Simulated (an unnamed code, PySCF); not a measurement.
Species: C$_{4}$H$_{3}$O (charge 0, doublet). SMILES: [c]1ccco1
Geometry from a B3LYP-D3(BJ)/def2-TZVP (unnamed code) optimisation:
```xyz
8

O     -0.0158     0.0735     1.1871
C     -0.0013     1.1175     0.3682
C     -0.0084    -1.0430     0.3697
C      0.0153     0.7892    -0.9425
C      0.0103    -0.6539    -0.9272
H     -0.0184    -1.9916     0.8740
H      0.0289     1.4470    -1.7919
H      0.0198    -1.3023    -1.7876
```
Charge 0, spin multiplicity 2.

Quantity: enthalpy of formation at 298 K, in kcal/mol. Conventions: non-relativistic; LANL2DZ all-electron up to Ne; spin-orbit terms left out; dispersion terms only where a functional's name holds one; valence correlation only; UHF or UKS for open shells; 6-311+G** with 5d; six Cartesian d functions in 6-31G* and its kin unless marked 5d. Ab initio and DFT rows: single points at B3LYP-D3(BJ) geometries (unnamed code), with unscaled harmonic terms from B3LYP/6-31G* at its own minima, enthalpies of formation by atomisation with measured atoms. A UHF reference is markedly spin-contaminated in at least one set, which strains HF and MP2.

```csv
level,program,enthalpy of formation at 298 K (kcal/mol)
HF/LANL2DZ,unnamed code,387.0
HF/6-31G*,unnamed code,319.7
HF/6-311+G**,unnamed code,323.7
PBE/def2-SVP,unnamed code,4.6
PBE/6-311+G**,unnamed code,26.5
BLYP/6-31G*,unnamed code,58.3
B3LYP/LANL2DZ,unnamed code,120.2
B3LYP/6-31G*,unnamed code,65.0
M06-2X/6-311+G**,PySCF,64.5
MP2/3-21G,unnamed code,194.2
wB97X-V/def2-TZVPD,unnamed code,60.3
```

No value to compare with is used here. The 10 habitual levels span 4.6 (PBE/def2-SVP) to 387.0 kcal/mol (HF/LANL2DZ); wB97X-V/def2-TZVPD gives 60.3.

The levels are drawn from those run, B3LYP/6-31G* more often than the rest, none by its result; runs whose electronic state is in doubt are left out.
